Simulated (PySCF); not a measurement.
Cost against size for one kind of job: GIAO PBE0/pcSseg-1 NMR shielding, non-relativistic, gas phase (PySCF); work: shieldings, charges and field gradients. Hardware: one thread, x86-64 server, no GPU, on a shared host. Other jobs ran on the host; a repeat could differ by tens of per cent or more.

| species (SMILES) | atoms | electrons | basis functions | SCF cycles | wall time |
| --- | --- | --- | --- | --- | --- |
| [SiH3]P | 7 | 34 | 73 | 10 | 4.6 s |
| CN(C)BF | 12 | 40 | 120 | 14 | 12 s |
| C=C(F)/C=C/F | 10 | 46 | 122 | 14 | 8.5 s |
| O=CO[SiH](O)O | 10 | 56 | 129 | 13 | ? |
| CC(C)CO | 15 | 42 | 135 | 12 | 15 s |

Q: Estimate the withheld figures.

A: `O=CO[SiH](O)O`: 17 s.

Q: With all rows, how does the wall time grow with the number of basis functions N?

A: A straight line through log(time) against log(N) has slope 1.9 between N = 73 and 135, and the rows scatter about it by a factor of about 1.3 (standard error of the fit). This is a fit to these rows, whose iteration counts differ, not the method's formal scaling.
